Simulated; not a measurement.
**Body-centred tetragonal In: elastic constant C11 by level of theory**

No measured elastic constant is used here. LDA and PBEsol are run at the measured cell, the other levels at their own equilibrium cells.

| level (code) | value (GPa) | cell (Å³/atom) |
|---|---|---|
| LDA | ___ | 26.14 |
| PBE | 48.7 | 27.47 |
| PBE+SOC | 48.6 | 27.42 |
| PBEsol | 52.6 | 26.14 |
| revPBE | 43.8 | 28.39 |
| RPBE | ___ | 28.76 |
| r²SCAN | 54.6 | 26.26 |
| r²SCAN+SOC | 54.4 | 26.23 |
| r²SCAN+rVV10 | 60.1 | 25.67 |

Problem. Complete the blanks.

Solution. 
- LDA, value (GPa): 46.2
- RPBE, value (GPa): 42.0

Cutoffs differ between the levels; the k mesh is 28×28×28 throughout. The program's density-functional and Hartree–Fock values are scalar-relativistic unless marked +SOC, with PAW data made under PBE.
